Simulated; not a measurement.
# Si (I4₁/amd, No. 141, β-tin structure, 2 atoms in the primitive cell; start mp-92; high-pressure phase): properties by level of theory

```
level (code)           lattice parameter a (Å)  lattice parameter c (Å)
---------------------  -----------------------  -----------------------
LDA                             4.763                    2.612
PBE                             4.815                    2.649
r²SCAN                          4.801                    2.646
r²SCAN-D4                       4.775                    2.643
r²SCAN+rVV10                    4.796                    2.640
```

Caveats: the relaxation could not lower the start's symmetry, so the cell can be a saddle point above a distorted one (LDA, PBE, r²SCAN, r²SCAN-D4, r²SCAN+rVV10). The program's density-functional and Hartree–Fock values are scalar-relativistic unless marked +SOC, with PAW data made under PBE.

Computed values are for the static lattice relaxed at zero pressure, not at the pressures where this phase is stable. a and c are those of the conventional tetragonal cell, which holds 4 atoms.

A start named mp-… is a Materials Project structure, which need not be a measured phase.

The program is a first-principles code.
